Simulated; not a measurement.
Reactions of C$_{2}$H$_{2}$ClFO, SMILES `FC1(Cl)CO1`.

Calculated with an electronic-structure code (gas phase, PBE0-D4/def2-TZVP geometries, no zero-point term in ΔE). CCSD(T)/CBS is the MP2 limit (def2-TZVPP, def2-QZVPP) plus CCSD(T) − MP2 in def2-TZVPP, frozen cores. This one scheme is used for every species, atoms too. DFT in def2-TZVPP. No spin–orbit coupling; open shells (•) take unrestricted orbitals. Spin–orbit coupling would lower the free atoms: a little for C, Cl, F, O. Each species was taken in one conformer, which may not be the lowest.

| reaction | ωB97M-V (kJ/mol) | PBE0-D4 (kJ/mol) | CCSD(T)/CBS(def2) (kJ/mol) |
| --- | --- | --- | --- |
| `FC1(Cl)CO1` → 2 C• + Cl• + F• + 2 H• + O• | 2710 | 2730 | 2686 |
| `FC1(Cl)CO1` → `F[C@H]1O[C@@H]1Cl` | -4 | -6 | -6 |
| `FC1(Cl)CO1` + H₂ → `ClC1CO1` + H–F | -74 | -79 | -89 |
| `FC1(Cl)CO1` + NH₃ → `NC1(F)CO1` + HCl | -32 | -32 | -31 |
| `FC1(Cl)CO1` → `O/C=C(/F)Cl` | -25 | -25 | -32 |
| `FC1(Cl)CO1` + H₂S → `FC1(S)CO1` + HCl | -12 | -12 | -14 |
| `FC1(Cl)CO1` + HCl → `ClC1(Cl)CO1` + H–F | 13 | 9 | 0 |

Largest T1 diagnostic: 0.012, for `FC1(S)CO1`.

Wall times of runs on species here (2 to 9 atoms): PBE0-D4/def2-TZVPP single point (12 runs), 0.05 to 3.8 s each; PBE0-D4/def2-TZVP vibrational analysis (11 runs), 0.15 s to 2.3 min each. They ran on 2 to 4 threads of various AMD EPYC, Arm Neoverse and Intel Xeon processors (where recorded). Some hosts were shared, and the program was a development build.
